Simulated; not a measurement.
System: antifluorite Mg₂Sn. Method: r²SCAN+rVV10 (PAW).

Settings: plane-wave cutoff 600 eV, 20×20×20 k mesh, finite displacements, scalar-relativistic PAW data made under PBE.

Computed at the level's own relaxed cell.

Mg2Sn is modelled in the cubic space group Fm-3m (No. 225), Pearson symbol cF12. Lattice parameters: a = b = c = 6.743 Å, α = β = γ = 90.00°. Mg on 8c is surrounded by 4 Sn at 2.920 Å and 6 Mg at 3.371 Å. Sn on 4a has 8 Mg at 2.920 Å (cubic). (Neighbours: up to the widest gap in distance over summed covalent radii, below 1.35, at either atom.)
(The calculation used a cell of 3 atoms; values per cell refer to that cell.)

Harmonic phonon frequencies (cm⁻¹; i marks an imaginary mode; at Γ without the LO shift):

```json
[
 {"q point": "Γ", "frequencies": "0 0 0 197 197 197 228 228 228"},
 {"q point": "X", "frequencies": "78 78 129 160 160 160 233 233 299"},
 {"q point": "L", "frequencies": "56 56 121 203 203 204 212 212 264"}
]
```

No imaginary mode appears at these points.

The program is an electronic-structure code.
